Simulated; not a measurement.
We consider CsCl-type TlBr, described by r²SCAN (plane waves, PAW).

Numerical settings: plane-wave cutoff 600 eV, 6×6×6 k mesh, finite displacements, scalar-relativistic PAW data made under PBE.

Computed at the level's own relaxed cell.

```cif
data_BrTl
_chemical_formula_sum 'Tl1 Br1'
_space_group_name_H-M_alt 'Pm-3m'
_space_group_IT_number 221
_space_group_name_Hall '-P 4 2 3'
_cell_length_a 3.99699
_cell_length_b 3.99699
_cell_length_c 3.99699
_cell_angle_alpha 90.000
_cell_angle_beta 90.000
_cell_angle_gamma 90.000
loop_
_atom_site_label
_atom_site_type_symbol
_atom_site_symmetry_multiplicity
_atom_site_Wyckoff_symbol
_atom_site_fract_x
_atom_site_fract_y
_atom_site_fract_z
_atom_site_occupancy
Tl1 Tl 1 a 0.00000 0.00000 0.00000 1
Br1 Br 1 b 0.50000 0.50000 0.50000 1
```

Harmonic phonon frequencies (cm⁻¹; i marks an imaginary mode; at Γ without the LO shift):

| q point | frequencies |
|---|---|
| Γ | [?] |
| X | 17 17 54 54 65 107 |
| M | [?] |

Task: What belongs in the gaps?

Result: 
- Γ, frequencies: 0 0 0 34 34 34
- M, frequencies: 10 39 39 41 66 66

With the long-range field the LO mode at Γ lies at 109 cm⁻¹.

No imaginary mode appears at these points.

The program is a first-principles code.
